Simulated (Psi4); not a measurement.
# NO+ (nitrosonium): BLYP/aug-cc-pVTZ

What is the vertical singlet–triplet gap of NO+ (nitrosonium) at BLYP/aug-cc-pVTZ? 

The results are computed with Psi4 1.11.

**1. The molecule**

NO+ has 2 atoms, charge +1, and is taken as a singlet. As SMILES, `N#[O+]`. The bond length is the measured one.

Bond lengths: N1–O2 1.063 Å.

**2. Energy and gradient at BLYP/aug-cc-pVTZ**

The input, no.py:

```python
import psi4

psi4.set_memory('1600 MB')
psi4.set_num_threads(1)
psi4.core.set_output_file('no.out', False)

molecule = psi4.geometry("""
1 1
N      0.00000000     0.00000000     0.00000000
O      0.00000000     0.00000000     2.00919461
units bohr
symmetry c1
no_reorient
no_com
""")

options = {'basis': 'aug-cc-pVTZ', 'puream': True, 'e_convergence': 1e-09, 'd_convergence': 1e-08, 'scf_type': 'pk', 'dft_radial_points': 99, 'dft_spherical_points': 590}
psi4.set_options(options)

e, wfn = psi4.gradient('BLYP', return_wfn=True)
psi4.oeprop(wfn, 'QUADRUPOLE', 'MULLIKEN_CHARGES', 'LOWDIN_CHARGES', title='BLYP')
print('gradient / Eh bohr^-1')
print(e.np.round(6))
print(f'energy = {wfn.energy():.10f} Eh')
for k, v in sorted(psi4.core.scalar_variables().items()):
    print(f'{k:45s} {v:18.10f}')
```

On the command line:

```bash
python no.py
```

no.out:

```text
[...]
  Running in c1 symmetry.
[...]
  Nuclear repulsion =   27.871864537801041
[...]
  Multiplicity = 1
[...]
  Nalpha       = 7
  Nbeta        = 7
[...]
    Number of basis functions: 92
[...]
   @RKS iter   1:  -129.58102677032875    2.12375e-01   1.62450e-03 DIIS/ADIIS
[...]
   @RKS iter   8:  -129.58666744391087   -6.56826e-11   9.70168e-09 DIIS
[...]
    Orbital Energies [Eh]
    ---------------------
    Doubly Occupied:
       1A    -19.405022     2A    -14.636540     3A     -1.670293
       4A     -1.017280     5A     -0.928330     6A     -0.928330
       7A     -0.849003
[...]
  @RKS Final Energy:  -129.58666744391087
   => Energetics <=
    Nuclear Repulsion Energy =             27.8718645378010415
    One-Electron Energy =                -225.2515834255534344
    Two-Electron Energy =                  82.7912953037244108
    DFT Exchange-Correlation Energy =     -14.9982438598828836
    Empirical Dispersion Energy =           0.0000000000000000
    VV10 Nonlocal Energy =                  0.0000000000000000
    Total Energy =                       -129.5866674439108692
[...]
  -Total Gradient:
     Atom            X                  Y                   Z
    ------   -----------------  -----------------  -----------------
       1       -0.000000000000     0.000000000000     0.023907044240
       2       -0.000000000000     0.000000000000    -0.023906743608
[...]
 Multipole Moments:
 ------------------------------------------------------------------------------------
     Multipole            Electronic (a.u.)      Nuclear  (a.u.)        Total (a.u.)
 ------------------------------------------------------------------------------------
 L = 1.  Multiply by 2.5417464519 to convert [e a0] to [Debye]
 Dipole X            :         -0.0000000            0.0000000           -0.0000000
 Dipole Y            :         -0.0000000            0.0000000           -0.0000000
 Dipole Z            :        -15.1318812           16.0735569            0.9416757
 Magnitude           :                                                    0.9416757
 L = 2.  Multiply by 1.3450342976 to convert [e a0^2] to [Debye ang]
 Quadrupole XX       :         -5.8138632            0.0000000           -5.8138632
 Quadrupole XY       :          0.0000000            0.0000000            0.0000000
[...]
  Mulliken Charges: (a.u.)
   Center  Symbol    Alpha    Beta     Spin     Total
       1     N     3.15377  3.15377  0.00000  0.69246
       2     O     3.84623  3.84623  0.00000  0.30754
   Total alpha =  7.00000, Total beta =  7.00000, Total charge =  1.00000
  Lowdin Charges: (a.u.)
   Center  Symbol    Alpha    Beta     Spin     Total
       1     N     3.28135  3.28135  0.00000  0.43729
       2     O     3.71865  3.71865  0.00000  0.56271
  Total alpha =  7.00000, Total beta =  7.00000, Total charge =  1.00000
```

On the terminal:

```text
gradient / Eh bohr^-1
[[-0.        0.        0.023907]
 [-0.        0.       -0.023907]]
energy = -129.5866674439 Eh
CURRENT ENERGY                                   -129.5866674439
CURRENT REFERENCE ENERGY                         -129.5866674439
DD SOLVATION ENERGY                                 0.0000000000
DFT FUNCTIONAL TOTAL ENERGY                      -129.5866674439
DFT TOTAL ENERGY                                 -129.5866674439
DFT VV10 ENERGY                                     0.0000000000
DFT XC ENERGY                                     -14.9982438599
GRID ELECTRONS ALPHA                                7.0000000091
GRID ELECTRONS BETA                                 7.0000000091
GRID ELECTRONS TOTAL                               14.0000000183
NUCLEAR REPULSION ENERGY                           27.8718645378
ONE-ELECTRON ENERGY                              -225.2515834256
PCM POLARIZATION ENERGY                             0.0000000000
PE ENERGY                                           0.0000000000
SCF ITERATION ENERGY                             -129.5866674439
SCF ITERATIONS                                      8.0000000000
SCF TOTAL ENERGY                                 -129.5866674439
TWO-ELECTRON ENERGY                                82.7912953037
XC GRID RADIAL POINTS                              99.0000000000
XC GRID SPHERICAL POINTS                          590.0000000000
XC GRID TOTAL POINTS                           115255.0000000000
```

Run time: 8.4 s. Hardware: 1 thread of Intel Xeon 6975P-C (Granite Rapids), shared host; peak memory 0.65 GiB.

**3. The triplet at the same level**

The input, calc.in:

```
memory 1600 MB

molecule mol {
  1 3
  N      0.000000     0.000000     0.000000
  O      0.000000     0.000000     1.063220
  units angstrom
  symmetry c1
}

set globals {
  basis aug-cc-pVTZ
  reference uks
  puream true
  e_convergence 1e-09
  d_convergence 1e-08
  scf_type pk
  dft_radial_points 99
  dft_spherical_points 590
  maxiter 100
}

result, w = gradient("blyp", return_wfn=True)
```

On the command line:

```bash
psi4 -n 1 calc.in calc.out
```

calc.out:

```text
[...]
  Running in c1 symmetry.
[...]
  Nuclear repulsion =   27.871864522413048
[...]
  Multiplicity = 3
[...]
  Nalpha       = 8
  Nbeta        = 6
[...]
    Number of basis functions: 92
[...]
   @UKS iter   1:  -129.28662814367138    5.06773e-01   2.77869e-03 DIIS/ADIIS
[...]
   @UKS iter  11:  -129.30718707907627   -9.46443e-12   5.88607e-09 DIIS
[...]
   @S^2 Observed:                2.005476874E+00
[...]
    Orbital Energies [Eh]
    ---------------------
    Alpha Occupied:
       1A    -19.373338     2A    -14.644403     3A     -1.655237
       4A     -1.046996     5A     -0.924997     6A     -0.921127
       7A     -0.919448     8A     -0.562128
    Alpha Virtual:
       9A     -0.549801    10A     -0.205562    11A     -0.151858
      12A     -0.146227    13A     -0.146182    14A     -0.082428
      15A     -0.053596    16A     -0.050182    17A      0.013665
      18A      0.015975    19A      0.017231    20A      0.072450
      21A      0.170983    22A      0.172748    23A      0.201822
      24A      0.206401    25A      0.207073    26A      0.245453
[...]
  @UKS Final Energy:  -129.30718707907627
   => Energetics <=
    Nuclear Repulsion Energy =             27.8718645224130483
    One-Electron Energy =                -225.1602735759033180
    Two-Electron Energy =                  83.0412272846760970
    DFT Exchange-Correlation Energy =     -15.0600053102620723
    Empirical Dispersion Energy =           0.0000000000000000
    VV10 Nonlocal Energy =                  0.0000000000000000
    Total Energy =                       -129.3071870790762716
[...]
 Multipole Moments:
 ------------------------------------------------------------------------------------
     Multipole            Electronic (a.u.)      Nuclear  (a.u.)        Total (a.u.)
 ------------------------------------------------------------------------------------
 L = 1.  Multiply by 2.5417464519 to convert [e a0] to [Debye]
 Dipole X            :          0.0000000            0.0000000            0.0000000
 Dipole Y            :          0.0000000            0.0000000            0.0000000
 Dipole Z            :         -0.4931568            0.0040314           -0.4891254
 Magnitude           :                                                    0.4891254
[...]
  -Total Gradient:
     Atom            X                  Y                   Z
    ------   -----------------  -----------------  -----------------
       1        0.000000000000    -0.000000000000     0.287275751602
       2       -0.000000000000    -0.000000000000    -0.287275783268
[...]
```

Run time: 14 s. Hardware: 1 thread of Intel Xeon 6975P-C (Granite Rapids), shared host; peak memory 0.66 GiB.

**4. Results**

Level: BLYP/aug-cc-pVTZ.

| quantity | value |
| --- | --- |
| singlet: total energy | -129.58667 Eh |
| singlet: HOMO energy | -23.10 eV |
| singlet: LUMO energy | -14.50 eV |
| singlet: HOMO–LUMO gap | 8.61 eV |
| singlet: largest force on an atom | 1.229 eV/Å |
| triplet: total energy | -129.30719 Eh |
| triplet: HOMO energy (highest over α and β) | -15.30 eV |
| triplet: ⟨S²⟩ | 2.005 |
| triplet: largest force on an atom | 14.772 eV/Å |
| vertical energy of the triplet above the singlet | 7.605 eV |

In words: At this shape the triplet lies 7.61 eV (734 kJ/mol) above the singlet. The largest force (singlet) is 1.23 eV/Å: the shape isn't a stationary point for this species at this level.
